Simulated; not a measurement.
# Energy of La (space group No. 223) less that of double-hcp La, by level of theory

La (space group No. 223) is here a hypothetical crystal in the β-W (A15) structure, with eight atoms in the cubic cell. No measured value is used here.

Question: Put these levels in order of the energy of La (space group No. 223) less that of double-hcp La that they give for La, smallest first: PBE, PBE-D3(BJ), PBEsol.

Answer: PBEsol (111 meV/atom), PBE-D3(BJ) (115 meV/atom), PBE (125 meV/atom)

Each level is taken at its own relaxed cell. The program's density-functional and Hartree–Fock values are scalar-relativistic unless marked +SOC, with PAW data made under PBE.
